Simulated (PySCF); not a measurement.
Telling isomers of C₄H₅FO apart by NMR

[PySCF 2.14: PBE0/pcSseg-1 with gauge-including orbitals; GFN2-xTB structure; couplings computed with B3LYP/pcJ-1 (spin–dipole term left out of most H,H and C,H couplings); equivalent nuclei averaged; a single conformation; in vacuum; non-relativistic]

Chemical shifts δ = σref − σ; TMS for ¹H and ¹³C, all at this level. Multiplet labels drop J under 1 Hz and among equivalent protons, and merge close values. Unscaled 3J(H,H) run several per cent high. Vicinal couplings that depend on rotamer populations or ring flexing (ring, CH–CH, X–H and H–F types) are those of the one conformer. One-bond C–F couplings are unscaled and too large by tens of Hz. Shifts are as computed. Against solution values, carbons near 30 ppm lie about +3 ppm off and those near 130 ppm about +5 ppm. Of 1211 compounds with measured shifts, 218 miss one by over three times the rms of a fit or turn the order of signals round; such compounds aren't used in these exercises.

(1) Tabulate the signals of `F[C@@H]1C=COC1`, `O=C1CC[C@@H]1F` and their relative energies.

(2) What is the quickest way to tell F[C@@H]1C=COC1 from O=C1CC[C@@H]1F?

Results:

(1) 
```json
{"SMILES": "F[C@@H]1C=COC1", "carbon types": "3×CH 1×CH2", "δC": "161.2, 105.0, 99.5, 78.5", "δH": "6.68 (ddd, 1H), 6.24 (m, 1H), 5.47 (td, 1H), 4.61 (m, 1H), 4.54 (m, 1H)", "E rel. (kcal/mol)": "0.0"}
{"SMILES": "O=C1CC[C@@H]1F", "carbon types": "1×C 1×CH 2×CH2", "δC": "210.8, 100.6, 40.7, 22.3", "δH": "5.59 (m, 1H), 2.97 (m, 1H), 2.74 (m, 1H), 2.40 (m, 1H), 2.22 (m, 1H)", "E rel. (kcal/mol)": "1.3"}
```

Energies are electronic energies at PBE0/pcSseg-1 on these geometries, without zero-point or thermal terms, each for the one conformer computed, which needn't be the lowest.

(2) Both give the same number of carbon signals, but DEPT or the intensities differ. The first has an alkene carbon bearing oxygen (CH) at 161.2 ppm, the second a ketone carbonyl carbon (C) at 210.8 ppm. In the proton spectra the most deshielded non-exchanging signals are 6.68 (ddd, J = 3.6, 3.3, 1.4 Hz, 1H) and 5.59 (m, 1H).

Wall time of the runs with 11 atoms in the input: PBE0/pcSseg-1 NMR shielding (2 runs), 8.6 to 11 s each; B3LYP/pcJ-1 indirect spin-spin coupling (2 runs), 20 to 32 s each. They ran on one thread of Arm Neoverse V2 (where recorded). The times give a sense of scale, and aren't a controlled comparison. Some hosts were shared with other jobs.
